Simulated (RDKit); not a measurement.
**C4H4F+ (SMILES FC[c+]1cc1): UFF**

Wanted: a structure relaxation of C4H4F+. The job is set up through a Python script.

The results are computed with RDKit 2026.09.1.

1 further run of the same task is left out (set aside as unsound or not needed).

**1. Starting point**

The species is C4H4F+ (9 atoms), meant as a singlet with charge +1. SMILES: `FC[c+]1cc1`. The coordinates come from a GFN2-xTB relaxation. This is one conformer, not always the lowest. The run starts from this shape.

Bond lengths: F1–C2 1.350 Å, C2–C3 1.438 Å, C3–C4 1.392 Å, C3–C5 1.396 Å, C4–C5 1.364 Å, C2–H6 1.106 Å, C2–H7 1.106 Å, C4–H8 1.071 Å, C5–H9 1.071 Å. Some angles: F1–C2–C3 111.8°, C2–C3–C4 152.5°, C2–C3–C5 148.9°, C4–C3–C5 58.6°, C3–C4–C5 60.9°, C3–C5–C4 60.6°, F1–C2–H6 108.4°, F1–C2–H7 108.4°, C3–C2–H6 110.5°, C3–C2–H7 110.5°.

**2. A structure relaxation at UFF**

mol.sdf

```

     RDKit          3D

  9  9  0  0  0  0  0  0  0  0999 V2000
    0.1717    2.0694   -0.6758 F   0  0  0  0  0  0  0  0  0  0  0  0
    0.5663    0.7945   -0.8822 C   0  0  0  0  0  0  0  0  0  0  0  0
   -0.0319   -0.1104    0.0622 C   0  0  0  0  0  0  0  0  0  0  0  0
   -0.2331   -1.3783    0.6009 C   0  0  0  0  0  0  0  0  0  0  0  0
   -0.8764   -0.3113    1.1559 C   0  0  0  0  0  0  0  0  0  0  0  0
    1.6695    0.7549   -0.8116 H   0  0  0  0  0  0  0  0  0  0  0  0
    0.2984    0.5087   -1.9170 H   0  0  0  0  0  0  0  0  0  0  0  0
   -0.0234   -2.4279    0.5799 H   0  0  0  0  0  0  0  0  0  0  0  0
   -1.5412    0.1004    1.8877 H   0  0  0  0  0  0  0  0  0  0  0  0
  2  1  1  0
  3  2  1  0
  4  3  2  0
  5  4  1  0
  5  3  1  0
  6  2  1  0
  7  2  1  0
  8  4  1  0
  9  5  1  0
M  CHG  1   5   1
M  END
$$$$
```

job.py

```python
# UFF minimise with RDKit
import json
import numpy as np
from rdkit import Chem
from rdkit.Chem import AllChem

m = Chem.MolFromMolFile("mol.sdf", removeHs=False)
symbols = [a.GetSymbol() for a in m.GetAtoms()]
start = m.GetConformer().GetPositions().copy()

ff = AllChem.UFFGetMoleculeForceField(m)
e0 = ff.CalcEnergy()
print(f"start   E = {e0:.5f} kcal/mol")
path, flag, n = [], 1, 0
while flag and n < 2000:
    flag = ff.Minimize(maxIts=50, forceTol=0.0001)
    n += 50
    path.append((n, ff.CalcEnergy(), m.GetConformer().GetPositions().tolist()))
    print(f"{n:5d}   E = {path[-1][1]:.5f} kcal/mol")
print("converged" if flag == 0 else "iteration limit reached")
final = m.GetConformer().GetPositions()
for a, p in zip(symbols, final):
    print(f"{a:<2} {p[0]:11.5f} {p[1]:11.5f} {p[2]:11.5f}")
print(f"energy gained {e0 - path[-1][1]:.4f} kcal/mol")
json.dump(dict(symbols=symbols, start=start.tolist(), start_energy=e0, energy=path[-1][1], final=final.tolist(), path=path, success=flag == 0), open("results.json", "w"))
```

Run with:

```console
$ python job.py
```

Output:

```text
start   E = 3.38824 kcal/mol
   50   E = 0.44772 kcal/mol
converged
F      0.16852     2.09706    -0.67973
C      0.58604     0.79958    -0.90688
C     -0.04815    -0.10896     0.08431
C     -0.23002    -1.37693     0.59602
C     -0.88412    -0.30375     1.16414
H      1.68951     0.74390    -0.80636
H      0.29271     0.49141    -1.93150
H     -0.01611    -2.43650     0.57019
H     -1.55847     0.09419     1.90981
energy gained 2.9405 kcal/mol
```

Wall time 0.2 s (1 thread of Arm Neoverse V1, shared host).

After the run. Bond lengths: F1–C2 1.382 Å, C2–C3 1.487 Å, C3–C4 1.379 Å, C3–C5 1.379 Å, C4–C5 1.379 Å, C2–H6 1.109 Å, C2–H7 1.109 Å, C4–H8 1.081 Å, C5–H9 1.081 Å. Some angles: F1–C2–C3 109.6°, C2–C3–C4 149.9°, C2–C3–C5 150.1°, C4–C3–C5 60.0°, C3–C4–C5 60.0°, C3–C5–C4 60.0°, F1–C2–H6 109.4°, F1–C2–H7 109.4°, C3–C2–H6 109.5°, C3–C2–H7 109.5°.

**3. What came out**

At UFF:

| quantity | value |
| --- | --- |
| steric energy (arbitrary zero) | 0.00071 Eh |

What this shows: At the final geometry: Bond lengths: F1–C2 1.382 Å, C2–C3 1.487 Å, C3–C4 1.379 Å, C3–C5 1.379 Å, C4–C5 1.379 Å, C2–H6 1.109 Å, C2–H7 1.109 Å, C4–H8 1.081 Å, C5–H9 1.081 Å. Some angles: F1–C2–C3 109.6°, C2–C3–C4 149.9°, C2–C3–C5 150.1°, C4–C3–C5 60.0°, C3–C4–C5 60.0°, C3–C5–C4 60.0°, F1–C2–H6 109.4°, F1–C2–H7 109.4°, C3–C2–H6 109.5°, C3–C2–H7 109.5°.
